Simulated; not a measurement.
# Al2H (quartet): inputs that go wrong at distance Al1–Al2 = 2.360 Å

2 inputs are run for Al2H (quartet) as typed; the log has to tell whether the result can be used and what must change.

Method: the settings change from run to run; program: unnamed code, Gaussian basis.

20 further runs of the same task are left out: 18 that didn't finish, 2 set aside as unsound or not needed.

## (1) The system

The geometry derives from a PBE0/def2-TZVP stationary point (not a proven minimum). One bond is set to the value named and the two fragments are kept rigid.

3 atoms, charge 0, spin multiplicity 4.

Atoms are counted from 1 here; the program's logs count them from 0.

Bond lengths: Al1–Al2 2.360 Å, Al1–H3 1.583 Å. Angles: Al2–Al1–H3 180.0°.

As a file:

```
Al    0.00000    0.00000    0.25906
Al    0.00000    0.00000   -2.10136
H     0.00000    0.00000    1.84230
```

## (2) Try 1

File in.yaml:

```yaml
crystal:
  periodic: [false, false, false]
  atoms:
    - {symbol: Al, position_ang: [0.000000, 0.000000, 0.259056]}
    - {symbol: Al, position_ang: [0.000000, 0.000000, -2.101360]}
    - {symbol: H, position_ang: [0.000000, 0.000000, 1.842303]}
basis:
  gaussian: {orbitals: 6-31G}
magnetization: {spin_polarized: false, initial_magnetization: 3}
correlation: {active_space: {window: {electrons: 5, orbitals: 5}, states: [{multiplicity: 4, weights: [1, 1]}], root: 5}}
accuracy: high
```

Started as:

```console
dft run in.yaml --threads 1 --pin off --events-out ev --progress --plain --max-ram 2393MiB
```

Standard output:

```text
Error: the active space averages no state 5, counted from zero
```

Wall time 0.03 s (1 thread of AMD EPYC 7B13, shared host).

What is wrong: The run was refused. The root asked for lies beyond the states averaged. Fix: average more states or name a lower root.

## (3) Try 2

File in.yaml:

```yaml
crystal:
  periodic: [false, false, false]
  atoms:
    - {symbol: Al, position_ang: [0.000000, 0.000000, 0.259056]}
    - {symbol: Al, position_ang: [0.000000, 0.000000, -2.101360]}
    - {symbol: H, position_ang: [0.000000, 0.000000, 1.842303]}
basis:
  gaussian: {orbitals: 6-31G}
magnetization: {spin_polarized: false, initial_magnetization: 3}
hamiltonian: {xc: r2scan}
correlation: {method: sc_nevpt2, electrons: valence, active_space: {window: {electrons: 5, orbitals: 5}}}
```

Launched as before.

Standard output:

```text
Error: invalid value for `correlation.active_space`: it starts from restricted Hartree–Fock orbitals; set hamiltonian.xc: hf without magnetization.spin_polarized
```

Wall time 0.03 s (1 thread of AMD EPYC 7B13, shared host).

**Diagnosis.** The run was refused. An active space is asked on a functional's orbitals. Fix: start from Hartree-Fock.

## (4) Summary

```csv
try,level,ended,cause,time
1,"CASSCF(5,5)/6-31G",refused,the root asked for lies beyond the states averaged,0.03 s
2,"NEVPT2(5,5)/6-31G",refused,an active space is asked on a functional's orbitals,0.03 s
```

2 refused.
